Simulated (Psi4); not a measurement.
**HNO2 (nitrous acid) at HF/3ZaPa-NR (sweep point 2)**

Aim: the vertical ionisation energy of HNO2 (nitrous acid) at HF/3ZaPa-NR (sweep point 2), from 2 runs. 

Program for the calculation: Psi4 1.11.

## Step 1: Starting point

The species is HNO2 (4 atoms), meant as a singlet with charge 0. SMILES: `O=NO`. Geometry: relaxed at GFN2-xTB.

Bond lengths: O1–N2 1.181 Å, N2–O3 1.392 Å, O3–H4 0.968 Å. Angles: O1–N2–O3 113.7°, N2–O3–H4 106.9°.

## Step 2: The energy at HF/3ZaPa-NR (sweep point 2)

Contents of hno2.in:

```
memory 1.6 GB

molecule system {
  0 1
  O      0.424700     0.045690     1.471310
  N      0.319310    -0.411420     0.387280
  O     -0.357270     0.415910    -0.505360
  H     -0.386730    -0.050180    -1.353230
  units angstrom
  symmetry c1
}

set {
  basis    3ZaPa-NR
  puream   true
  scf_type pk
}

energy_value, wavefunction = energy('hf', return_wfn=True)
print_variables()
```

Run with:

```sh
$ psi4 hno2.in hno2.out -n 1
```

hno2.out:

```text
Psi4 1.11 release

   => Loading Basis Set <=

    Name: 3ZAPA-NR
    Role: ORBITAL
    Keyword: BASIS

         ---------------------------------------------------------
                                   SCF
                              RHF Reference
                        1 Threads,   1525 MiB Core
         ---------------------------------------------------------

  ==> Geometry <==

    Molecular point group: c1
    Full point group: C1

    Geometry (in Angstrom), charge = 0, multiplicity = 1:

       Center              X                  Y                   Z               Mass
    ------------   -----------------  -----------------  -----------------  -----------------
         O            0.314912286751     0.012253598501     1.056219001955    15.994914619570
         N            0.209522286751    -0.444856401499    -0.027810998045    14.003074004430
         O           -0.467057713249     0.382473598501    -0.920450998045    15.994914619570
         H           -0.496517713249    -0.083616401499    -1.768320998045     1.007825032230

  Running in c1 symmetry.

  Rotational constants: A =      3.40970  B =      0.41447  C =      0.36955 [cm^-1]
  Rotational constants: A = 102220.17443  B =  12425.55876  C =  11078.84916 [MHz]
  Nuclear repulsion =   69.815417064955625

  Charge       = 0
  Multiplicity = 1
  Electrons    = 24
  Nalpha       = 12
  Nbeta        = 12

  ==> Algorithm <==

  SCF Algorithm Type is PK.
  DIIS enabled.
  MOM disabled.
  Fractional occupation disabled.
  Guess Type is SAD.
  Energy threshold   = 1.00e-06
  Density threshold  = 1.00e-06
  Integral threshold = 1.00e-12

  ==> Primary Basis <==

  Basis Set: 3ZAPA-NR
    Blend: 3ZAPA-NR
    Number of shells: 47
    Number of basis functions: 135
    Number of Cartesian functions: 154
    Spherical Harmonics?: true
    Max angular momentum: 3

  ==> Integral Setup <==

  Using in-core PK algorithm.
   Calculation information:
      Number of atoms:                   4
      Number of AO shells:              47
      Number of primitives:            112
      Number of atomic orbitals:       154
      Number of basis functions:       135

      Integral cutoff                 1.00e-12
      Number of threads:                 1

  Performing in-core PK
  Using 84281580 doubles for integral storage.
  We computed 634184 shell quartets total.
  Whereas there are 636756 unique shell quartets.

  ==> DiskJK: Disk-Based J/K Matrices <==

    J tasked:                  Yes
    K tasked:                  Yes
    wK tasked:                  No
    Memory [MiB]:             1144
    Schwarz Cutoff:          1E-12

  Minimum eigenvalue in the overlap matrix is 2.3139492375E-04.
  Reciprocal condition number of the overlap matrix is 2.7119326299E-05.
    Using symmetric orthogonalization.

  ==> Pre-Iterations <==

  SCF Guess: Superposition of Atomic Densities via on-the-fly atomic UHF (no occupation information).

   -------------------------
    Irrep   Nso     Nmo
   -------------------------
     A        135     135
   -------------------------
    Total     135     135
   -------------------------

  ==> Iterations <==

                        Total Energy        Delta E     RMS |[F,P]|

   @RHF iter SAD:  -203.89699394104414   -2.03897e+02   0.00000e+00
   @RHF iter   1:  -204.64314916585246   -7.46155e-01   3.61696e-03 DIIS/ADIIS
   @RHF iter   2:  -204.69014255564525   -4.69934e-02   2.74679e-03 DIIS/ADIIS
   @RHF iter   3:  -204.73359679585968   -4.34542e-02   3.69635e-04 DIIS/ADIIS
   @RHF iter   4:  -204.73539370062741   -1.79690e-03   1.67945e-04 DIIS/ADIIS
   @RHF iter   5:  -204.73577593594416   -3.82235e-04   7.33646e-05 DIIS
   @RHF iter   6:  -204.73591844838248   -1.42512e-04   3.28587e-05 DIIS
   @RHF iter   7:  -204.73595806903700   -3.96207e-05   8.66162e-06 DIIS
   @RHF iter   8:  -204.73596028591987   -2.21688e-06   2.31752e-06 DIIS
   @RHF iter   9:  -204.73596041410366   -1.28184e-07   7.54438e-07 DIIS
  Energy and wave function converged.

  ==> Post-Iterations <==

    Orbital Energies [Eh]
    ---------------------

    Doubly Occupied:

       1A    -20.655922     2A    -20.645459     3A    -15.792760
       4A     -1.598551     5A     -1.413421     6A     -0.953209
       7A     -0.790671     8A     -0.730781     9A     -0.684242
      10A     -0.621577    11A     -0.529134    12A     -0.457866

    Virtual:

      13A      0.027198    14A      0.086252    15A      0.104952
      16A      0.110805    17A      0.149367    18A      0.154975
      19A      0.169902    20A      0.185188    21A      0.196053
      22A      0.211244    23A      0.218550    24A      0.245216
      25A      0.267763    26A      0.329813    27A      0.338359
      28A      0.371633    29A      0.405716    30A      0.423837
      31A      0.499094    32A      0.547733    33A      0.551713
      34A      0.590275    35A      0.607569    36A      0.624297
      37A      0.651012    38A      0.661895    39A      0.718373
      40A      0.718461    41A      0.754013    42A      0.761656
      43A      0.805891    44A      0.822696    45A      0.837083
      46A      0.850346    47A      0.887475    48A      0.915467
      49A      1.005338    50A      1.105193    51A      1.131605
      52A      1.209850    53A      1.249232    54A      1.267256
      55A      1.285695    56A      1.309376    57A      1.406797
      58A      1.429531    59A      1.464883    60A      1.606585
      61A      1.619941    62A      1.691070    63A      1.708135
      64A      1.794515    65A      1.858927    66A      2.114261
      67A      2.193504    68A      2.203566    69A      2.293108
      70A      2.320391    71A      2.352670    72A      2.463919
      73A      2.492195    74A      2.552883    75A      2.559425
      76A      2.778327    77A      2.925728    78A      2.984364
      79A      3.196483    80A      3.545611    81A      3.642357
      82A      3.886358    83A      4.020967    84A      4.090753
      85A      4.238775    86A      4.260184    87A      4.287223
      88A      4.365220    89A      4.392907    90A      4.453289
      91A      4.472353    92A      4.588629    93A      4.671904
      94A      4.681389    95A      4.797167    96A      4.820683
      97A      4.905999    98A      4.914080    99A      5.054828
     100A      5.219373   101A      5.286887   102A      5.366019
     103A      5.430045   104A      5.451429   105A      5.492298
     106A      5.583014   107A      5.704041   108A      5.759744
     109A      5.774997   110A      5.951419   111A      5.972624
     112A      6.113966   113A      6.265812   114A      6.384711
     115A      6.589136   116A      6.863818   117A      7.114213
     118A      7.215229   119A      7.217845   120A      7.296277
     121A      7.386306   122A      7.431192   123A      7.520008
     124A      7.528507   125A      7.698903   126A      7.727062
     127A      7.751601   128A      7.831601   129A      7.994627
     130A      8.141158   131A      8.172079   132A      8.532798
     133A     10.882615   134A     13.461787   135A     14.401299

    Final Occupation by Irrep:
              A
    DOCC [    12 ]
    NA   [    12 ]
    NB   [    12 ]

  @RHF Final Energy:  -204.73596041410366

   => Energetics <=

    Nuclear Repulsion Energy =             69.8154170649556249
    One-Electron Energy =                -419.3555747361443196
    Two-Electron Energy =                 144.8041972570850362
    Total Energy =                       -204.7359604141036584

Computation Completed

Properties will be evaluated at   0.000000,   0.000000,   0.000000 [a0]

Properties computed using the SCF density matrix

 Multipole Moments:

 ------------------------------------------------------------------------------------
     Multipole            Electronic (a.u.)      Nuclear  (a.u.)        Total (a.u.)
 ------------------------------------------------------------------------------------

 L = 1.  Multiply by 2.5417464519 to convert [e a0] to [Debye]
 Dipole X            :          0.3624548           -0.4668098           -0.1043550
 Dipole Y            :         -0.2757938           -0.0751991           -0.3509928
 Dipole Z            :          0.7480393           -1.6570138           -0.9089745
 Magnitude           :                                                    0.9799595

 ------------------------------------------------------------------------------------

	total time  =          4 seconds =       0.07 minutes

  Variable Map:
  ----------------------------------------------------------------------------
  "CURRENT ENERGY"           =>    -204.735960414104
  "CURRENT REFERENCE ENERGY" =>    -204.735960414104
  "DD SOLVATION ENERGY"      =>       0.000000000000
  "HF KINETIC ENERGY"        =>     204.378791138508
  "HF POTENTIAL ENERGY"      =>    -409.114751552612
  "HF TOTAL ENERGY"          =>    -204.735960414104
  "HF VIRIAL RATIO"          =>       2.001747584833
  "NUCLEAR REPULSION ENERGY" =>      69.815417064956
  "ONE-ELECTRON ENERGY"      =>    -419.355574736144
  "PCM POLARIZATION ENERGY"  =>       0.000000000000
  "PE ENERGY"                =>       0.000000000000
  "SCF ITERATION ENERGY"     =>    -204.735960414104
  "SCF ITERATIONS"           =>       9.000000000000
  "SCF TOTAL ENERGY"         =>    -204.735960414104
  "TWO-ELECTRON ENERGY"      =>     144.804197257085

  Array Variable Map:
  ----------------------------------------------------------------------------
  "CURRENT DIPOLE"           =>      -0.104355005686 ... -0.908974513477 1 by 3
  "SCF DIPOLE"               =>      -0.104355005686 ... -0.908974513477 1 by 3
  "SCF TOTAL ENERGIES"       =>    -203.896993941044 ... -204.735960414104 1 by 10

    Psi4 run time: 0:00:04.85
```

Run time: 5.7 s. Hardware: 1 thread of Intel Xeon 6975P-C (Granite Rapids), shared host; peak memory 0.88 GiB.

[end of part 1 of 2]
